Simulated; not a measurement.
A made-up structure of C₃H₆N (charge +1), closed shell:

```
10
angstrom
C -0.9670 0.8386 -0.3058
C 1.9872 -0.9343 -0.3246
C 0.9615 -0.6464 0.0777
N -0.3324 -0.2616 0.5591
H -1.1112 0.5004 -1.3311
H -1.9405 1.0727 0.1230
H -0.3594 1.7426 -0.3025
H -0.8977 -1.1105 0.5765
H -0.2033 0.0365 1.5260
H 2.9430 -1.2098 -0.6908
```

It is relaxed with PBE-D4/def2-SVP and then PBE0-D4/def2-TZVP. Atoms count as bonded within 1.22 times the sum of their covalent radii (H–H: 0.88 Å). The end point is not checked to be a true minimum.

Task: Does its bonding change? (A judgement: the text doesn't fix the answer.)

Result: Computed: No: no bond forms or breaks.

Where it ends: The first stage lowers the energy by 0.46 eV in 5 steps. It ends as C₃H₆N ([CH][C][NH2][CH3]), total charge +1:
| atom | x (Å) | y (Å) | z (Å) |
| --- | --- | --- | --- |
| C1 | -0.9759 | 0.8339 | -0.2936 |
| C2 | 2.0087 | -0.9332 | -0.3416 |
| C3 | 0.9357 | -0.6283 | 0.0747 |
| N4 | -0.3248 | -0.2490 | 0.5382 |
| H5 | -1.0793 | 0.4543 | -1.3069 |
| H6 | -1.9458 | 1.0557 | 0.1477 |
| H7 | -0.3233 | 1.7030 | -0.2731 |
| H8 | -0.9408 | -1.0709 | 0.5616 |
| H9 | -0.2472 | 0.0748 | 1.5101 |
| H10 | 2.9731 | -1.2124 | -0.7096 |

Labels in which every atom is bracketed show which atoms are joined, not bond orders.

For scale, one of the runs: PBE0-D4/def2-TZVP relaxation, 160 basis functions, launched by `dft run in.yaml --threads 2 --pin off --events-out ev --progress --plain --max-ram 4352MiB`. Hardware: 2 CPU threads of an Arm Neoverse V1, shared host. Wall time about 18 s.
